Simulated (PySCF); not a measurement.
# C₃H₅ClO: runs on many settings

Aim: see how C₃H₅ClO (`CO/C=C/Cl`) answers to the choice of functional, basis, grid and SCF options.

The runs use PySCF 2.14.0, with density-fitted response routines of our own; the level of theory stands in each step. All values are computed, except where a source is named. Atoms count from 0, in the outputs and in this text.

## Step 1: The starting structure

10 atoms, charge 0, multiplicity 1; geometry from: GFN2-xTB.

Bonds of the start (Å): C0–O1 1.41, O1–C2 1.35, C2–C3 1.33, C3–Cl4 1.72, C0–H5 1.09, C0–H6 1.09, C0–H7 1.09, C2–H8 1.08, C3–H9 1.08.

## Step 2: Spin-spin couplings: WP04/IGLO-III

What the job is given:

```
{"job": {"kind": "j", "xc": "WP04", "basis": "IGLO-III"}, "charge": 0, "multiplicity": 1}
C     -1.416155     0.421178    -0.023631
O     -0.553575     0.078092     1.037779
C      0.711264    -0.270168     0.730392
C      1.264770    -0.333748    -0.475111
Cl     2.913099    -0.807734    -0.656383
H     -2.372977     0.664403     0.434505
H     -1.039932     1.289582    -0.572058
H     -1.542192    -0.416325    -0.715885
H      1.269811    -0.510467     1.624250
H      0.774769    -0.110159    -1.406385
```

Method: WP04/IGLO-III indirect spin-spin coupling, non-relativistic, gas phase.

Command:

```console
OMP_NUM_THREADS=1 python probes_run.py task.json out
```

One launch serves the whole session: the jobs run in the order shown.

Log:

```text
coarse grid: 9072 points
cycle   1  E = -661.3022955168  dE =  5.293e-01  |g| = 8.102e-01  |ddm| = 2.420e+00
cycle   2  E = -661.0378154893  dE =  2.645e-01  |g| = 1.414e+00  |ddm| = 1.431e+00
cycle   3  E = -661.3957338329  dE = -3.579e-01  |g| = 2.951e-01  |ddm| = 9.003e-01
cycle   4  E = -661.4129750909  dE = -1.724e-02  |g| = 9.989e-02  |ddm| = 3.112e-01
cycle   5  E = -661.4147549896  dE = -1.780e-03  |g| = 4.943e-02  |ddm| = 7.095e-02
cycle   6  E = -661.4153031964  dE = -5.482e-04  |g| = 6.770e-03  |ddm| = 3.407e-02
cycle   7  E = -661.4153128624  dE = -9.666e-06  |g| = 2.448e-03  |ddm| = 5.065e-03
final grid: 83440 points
cycle   8  E = -661.4288830442  dE = -1.318e-04  |g| = 1.166e-02  |ddm| = 1.047e-01
cycle   9  E = -661.4288498613  dE =  3.318e-05  |g| = 1.706e-02  |ddm| = 1.548e-02
cycle  10  E = -661.4289100361  dE = -6.017e-05  |g| = 2.682e-03  |ddm| = 8.831e-03
cycle  11  E = -661.4289113748  dE = -1.339e-06  |g| = 7.822e-04  |ddm| = 1.570e-03
cycle  12  E = -661.4289115031  dE = -1.283e-07  |g| = 3.523e-04  |ddm| = 8.546e-04
cycle  13  E = -661.4289115319  dE = -2.875e-08  |g| = 7.324e-05  |ddm| = 2.572e-04
cycle  14  E = -661.4289115330  dE = -1.125e-09  |g| = 2.291e-05  |ddm| = 6.585e-05
cycle  15  E = -661.4289115331  dE = -8.902e-11  |g| = 6.847e-06  |ddm| = 1.803e-05
converged SCF energy = -661.4289115331

Indirect spin-spin couplings (Hz)
  i      j    bonds     total        FC       PSO       DSO        SD
  0 C    1 O    1     26.252    26.875    -0.514    -0.109         -
  0 C    2 C    2     -3.102    -2.708    -0.336    -0.058         -
  0 C    3 C    3      6.411     6.426    -0.045     0.030         -
  0 C    5 H    1    154.354   153.523     0.156     0.675         -
  0 C    6 H    1    148.250   147.366     0.147     0.737         -
  0 C    7 H    1    148.290   147.407     0.146     0.737         -
  0 C    8 H    3      8.362     8.423     0.601    -0.662         -
  0 C    9 H    4      0.203     0.174    -0.274     0.302         -
  1 O    2 C    1     33.889    29.298     4.722    -0.132         -
  1 O    3 C    2      5.437     3.918     1.494     0.025         -
  1 O    5 H    2    -14.351   -13.811    -0.618     0.078         -
  1 O    6 H    2     -2.016    -1.454    -0.714     0.152         -
  1 O    7 H    2     -2.008    -1.445    -0.716     0.153         -
  1 O    8 H    2    -23.899   -24.047     0.031     0.117         -
  1 O    9 H    3     -1.636    -1.574    -0.145     0.084         -
  2 C    3 C    1     97.796   107.053    -9.533     0.276         -
  2 C    5 H    3     10.251    10.354     0.534    -0.637         -
  2 C    6 H    3      1.071     1.243    -0.093    -0.080         -
  2 C    7 H    3      1.083     1.255    -0.094    -0.079         -
  2 C    8 H    1    199.983   199.214    -0.305     1.073         -
  2 C    9 H    2      1.726     3.102    -0.997    -0.378         -
  3 C    6 H    4      0.627     0.583    -0.192     0.235         -
  3 C    7 H    4      0.622     0.577    -0.193     0.237         -
  3 C    8 H    2      1.354     2.698    -1.001    -0.343         -
  3 C    9 H    1    202.336   201.758    -0.477     1.054         -
  5 H    6 H    2    -12.476   -12.470     2.729    -2.735         -
  5 H    7 H    2    -12.462   -12.456     2.729    -2.735         -
  6 H    7 H    2     -9.982   -10.007     2.555    -2.530         -
  6 H    8 H    4     -0.754    -0.699     1.912    -1.967         -
  6 H    9 H    5     -0.461    -0.543    -1.874     1.956         -
  7 H    8 H    4     -0.754    -0.699     1.911    -1.966         -
  7 H    9 H    5     -0.462    -0.544    -1.879     1.961         -
  8 H    9 H    3     13.074    13.369     2.891    -3.187         -
```

It took 51 s on 1 thread, shared host.

A choice of the couplings up to four bonds, sorted by the number of bonds, with means over like pairs; isotopes 13C, 1H, 17O:

| pair | bonds | J (Hz) | Fermi contact (Hz) | dihedral (°) |
| --- | --- | --- | --- | --- |
| C3–H9 | 1 | 202.3 | 201.8 | – |
| C2–H8 | 1 | 200.0 | 199.2 | – |
| C0–H5 | 1 | 150.3 | 149.4 | – |
| C2–C3 | 1 | 97.8 | 107.1 | – |
| O1–C2 | 1 | 33.9 | 29.3 | – |
| C0–O1 | 1 | 26.3 | 26.9 | – |
| O1–H8 | 2 | -23.9 | -24.0 | – |
| H5–H6 | 2 | -11.6 | -11.6 | – |
| O1–H5 | 2 | -6.1 | -5.6 | – |
| O1–C3 | 2 | 5.4 | 3.9 | – |
| C0–C2 | 2 | -3.1 | -2.7 | – |
| C2–H9 | 2 | 1.7 | 3.1 | – |
| C3–H8 | 2 | 1.4 | 2.7 | – |
| H8–H9 | 3 | 13.1 | 13.4 | -180 |
| C0–H8 | 3 | 8.4 | 8.4 | -180 |
| C0–C3 | 3 | 6.4 | 6.4 | 0 |
| C2–H5 | 3 | 4.1 | 4.3 | – |
| O1–H9 | 3 | -1.6 | -1.6 | 0 |

The spin-dipole term was not solved, so all couplings lack that part.

The response was solved for the nuclei of C, H alone, so couplings that need other nuclei can be missing.

Quadrupole couplings from the field gradients of the same density:

| atom | isotope | eQq/h (MHz) | η |
| --- | --- | --- | --- |
| Cl4 | 35Cl | -80.9 | 0.03 |
| O1 | 17O | -11.9 | 0.70 |

## Step 3: Indirect couplings: HSE06/6-31++G**

Settings changed since step 2:

```diff
@@ -1,2 +1,2 @@
-{"job": {"kind": "j", "xc": "WP04", "basis": "IGLO-III"}, "charge": 0, "multiplicity": 1}
+{"job": {"kind": "j", "xc": "HSE06", "basis": "6-31++G**", "scf": {"guess": "atom", "aux": "def2-universal-jkfit"}}, "charge": 0, "multiplicity": 1}
 C     -1.416155     0.421178    -0.023631
```

With the program's defaults for keys left out, this is: HSE06/6-31++G** indirect spin-spin coupling, non-relativistic, gas phase.

Log:

```text
final grid: 83440 points
cycle   1  E = -652.0928952307  dE =  1.265e+00  |g| = 1.002e+00  |ddm| = 3.708e+00
cycle   2  E = -651.8562689726  dE =  2.366e-01  |g| = 1.375e+00  |ddm| = 6.604e+00
cycle   3  E = -652.3483230965  dE = -4.921e-01  |g| = 2.388e-01  |ddm| = 6.076e+00
cycle   4  E = -652.3571440737  dE = -8.821e-03  |g| = 1.254e-01  |ddm| = 3.363e-01
cycle   5  E = -652.3603891166  dE = -3.245e-03  |g| = 3.312e-02  |ddm| = 1.984e-01
cycle   6  E = -652.3606672508  dE = -2.781e-04  |g| = 8.201e-03  |ddm| = 7.829e-02
cycle   7  E = -652.3606836223  dE = -1.637e-05  |g| = 1.718e-03  |ddm| = 1.185e-02
cycle   8  E = -652.3606842819  dE = -6.596e-07  |g| = 5.730e-04  |ddm| = 3.199e-03
cycle   9  E = -652.3606843573  dE = -7.543e-08  |g| = 1.291e-04  |ddm| = 8.342e-04
cycle  10  E = -652.3606843619  dE = -4.609e-09  |g| = 2.177e-05  |ddm| = 2.964e-04
cycle  11  E = -652.3606843620  dE = -1.123e-10  |g| = 5.757e-06  |ddm| = 5.965e-05
converged SCF energy = -652.3606843620

Indirect spin-spin couplings (Hz)
  i      j    bonds     total        FC       PSO       DSO        SD
  0 C    1 O    1     10.863    11.562    -0.582    -0.117         -
  0 C    2 C    2     -2.296    -1.937    -0.304    -0.055         -
  0 C    3 C    3      4.302     4.277    -0.003     0.028         -
  0 C    5 H    1    159.470   158.559     0.198     0.714         -
  0 C    6 H    1    151.014   150.024     0.217     0.773         -
  0 C    7 H    1    151.032   150.042     0.217     0.773         -
  0 C    8 H    3      6.650     6.938     0.362    -0.650         -
  0 C    9 H    4      0.649     0.501    -0.152     0.301         -
  1 O    2 C    1     13.132     9.468     3.806    -0.142         -
  1 O    3 C    2      1.999     0.763     1.214     0.022         -
  1 O    5 H    2    -10.132    -9.651    -0.557     0.076         -
  1 O    6 H    2     -1.301    -0.807    -0.627     0.133         -
  1 O    7 H    2     -1.298    -0.804    -0.628     0.133         -
  1 O    8 H    2    -18.004   -18.211     0.097     0.111         -
  1 O    9 H    3     -0.825    -0.833    -0.062     0.070         -
  2 C    3 C    1    104.440   111.562    -7.391     0.269         -
  2 C    5 H    3      8.316     8.657     0.284    -0.625         -
  2 C    6 H    3      0.779     0.946    -0.091    -0.075         -
  2 C    7 H    3      0.789     0.956    -0.092    -0.074         -
  2 C    8 H    1    195.622   194.666    -0.158     1.114         -
  2 C    9 H    2     -0.966     0.413    -1.012    -0.367         -
  3 C    6 H    4      1.248     1.074    -0.052     0.226         -
  3 C    7 H    4      1.248     1.073    -0.052     0.227         -
  3 C    8 H    2     -1.416    -0.158    -0.926    -0.332         -
  3 C    9 H    1    196.360   195.464    -0.195     1.092         -
  5 H    6 H    2    -14.405   -13.734     1.961    -2.632         -
  5 H    7 H    2    -14.404   -13.733     1.961    -2.632         -
  5 H    8 H    4     -0.887    -0.313     1.472    -2.047         -
  5 H    9 H    5     -0.344    -0.026     0.877    -1.196         -
  6 H    7 H    2    -12.200   -11.658     1.885    -2.426         -
  6 H    8 H    4     -1.270    -0.635     1.305    -1.941         -
  6 H    9 H    5      0.155    -0.609    -1.174     1.938         -
  7 H    8 H    4     -1.270    -0.635     1.305    -1.940         -
  8 H    9 H    3     10.468    11.846     1.751    -3.129         -
```

Run time: 36 s. Hardware: 1 thread, shared host.

The basis is not made for couplings: without tight functions at the nuclei these values are rough.

Key values: J(C3,H9) 196.4 Hz, J(C2,H8) 195.6 Hz, J(C0,H5) 153.8 Hz (means over like pairs).

## Step 4: Spin-spin couplings: PBE0/pcSseg-0

Settings changed since step 3:

```diff
@@ -1,2 +1,2 @@
-{"job": {"kind": "j", "xc": "HSE06", "basis": "6-31++G**", "scf": {"guess": "atom", "aux": "def2-universal-jkfit"}}, "charge": 0, "multiplicity": 1}
+{"job": {"kind": "j", "xc": "PBE0", "basis": "pcSseg-0", "scf": {"conv": 1e-11}}, "charge": 0, "multiplicity": 1}
 C     -1.416155     0.421178    -0.023631
```

With the program's defaults for keys left out, this is: PBE0/pcSseg-0 indirect spin-spin coupling, non-relativistic, gas phase.

Log:

```text
final grid: 83440 points
cycle   1  E = -651.3202784307  dE =  5.958e-01  |g| = 3.987e-01  |ddm| = 3.160e+00
cycle   2  E = -651.2698427409  dE =  5.044e-02  |g| = 6.611e-01  |ddm| = 1.089e+00
cycle   3  E = -651.3529035089  dE = -8.306e-02  |g| = 6.664e-02  |ddm| = 6.619e-01
cycle   4  E = -651.3537255127  dE = -8.220e-04  |g| = 3.694e-02  |ddm| = 1.238e-01
cycle   5  E = -651.3540729908  dE = -3.475e-04  |g| = 7.128e-03  |ddm| = 4.387e-02
cycle   6  E = -651.3540854873  dE = -1.250e-05  |g| = 1.287e-03  |ddm| = 9.700e-03
cycle   7  E = -651.3540858009  dE = -3.137e-07  |g| = 4.950e-04  |ddm| = 1.711e-03
cycle   8  E = -651.3540858675  dE = -6.659e-08  |g| = 5.657e-05  |ddm| = 7.334e-04
cycle   9  E = -651.3540858683  dE = -7.738e-10  |g| = 2.400e-05  |ddm| = 1.093e-04
cycle  10  E = -651.3540858685  dE = -1.464e-10  |g| = 3.430e-06  |ddm| = 2.394e-05
cycle  11  E = -651.3540858685  dE = -4.093e-12  |g| = 4.529e-07  |ddm| = 5.351e-06
converged SCF energy = -651.3540858685

Indirect spin-spin couplings (Hz)
  i      j    bonds     total        FC       PSO       DSO        SD
  0 C    1 O    1     25.434    26.376    -0.816    -0.126         -
  0 C    2 C    2     -5.743    -5.241    -0.452    -0.050         -
  0 C    3 C    3      9.787     9.815    -0.057     0.028         -
  0 C    5 H    1    163.525   162.124     0.587     0.814         -
  0 C    6 H    1    147.814   146.298     0.646     0.870         -
  0 C    7 H    1    147.839   146.323     0.646     0.870         -
  0 C    8 H    3      8.608     9.098     0.143    -0.633         -
  0 C    9 H    4      0.579     0.372    -0.092     0.299         -
  1 O    2 C    1     38.608    33.592     5.171    -0.154         -
  1 O    3 C    2      3.879     2.007     1.855     0.017         -
  1 O    5 H    2    -12.871   -12.293    -0.636     0.058         -
  1 O    6 H    2     -1.658    -1.130    -0.637     0.109         -
  1 O    7 H    2     -1.651    -1.123    -0.638     0.110         -
  1 O    8 H    2    -22.343   -22.651     0.222     0.086         -
  1 O    9 H    3     -0.737    -0.875     0.082     0.056         -
  2 C    3 C    1    195.093   203.558    -8.746     0.281         -
  2 C    5 H    3     10.894    11.454     0.046    -0.607         -
  2 C    6 H    3      0.943     1.213    -0.210    -0.060         -
  2 C    7 H    3      0.956     1.226    -0.210    -0.059         -
  2 C    8 H    1    204.181   202.736     0.253     1.193         -
  2 C    9 H    2     -5.192    -3.633    -1.221    -0.338         -
  3 C    5 H    4     -0.410    -0.113     0.054    -0.351         -
  3 C    6 H    4      1.390     1.231    -0.069     0.228         -
  3 C    7 H    4      1.387     1.227    -0.069     0.229         -
  3 C    8 H    2     -5.358    -3.907    -1.154    -0.298         -
  3 C    9 H    1    203.116   201.664     0.286     1.166         -
  5 H    6 H    2    -12.933   -11.558     0.998    -2.373         -
  5 H    7 H    2    -12.924   -11.548     0.998    -2.373         -
  5 H    8 H    4     -1.797    -0.515     0.714    -1.996         -
  5 H    9 H    5     -0.784    -0.092     0.462    -1.154         -
  6 H    7 H    2    -11.217   -10.009     0.950    -2.158         -
  6 H    8 H    4     -1.725    -0.520     0.677    -1.881         -
  6 H    9 H    5      0.609    -0.567    -0.745     1.921         -
  7 H    8 H    4     -1.724    -0.520     0.676    -1.880         -
  7 H    9 H    5      0.611    -0.568    -0.747     1.926         -
  8 H    9 H    3      6.227     8.393     0.863    -3.029         -
```

Run time: 9.7 s. Hardware: 1 thread, shared host.

The basis is not made for couplings: without tight functions at the nuclei these values are rough.

In short: J(C2,H8) 204.2 Hz, J(C3,H9) 203.1 Hz, J(C2,C3) 195.1 Hz (means over like pairs).

[end of part 1 of 2]
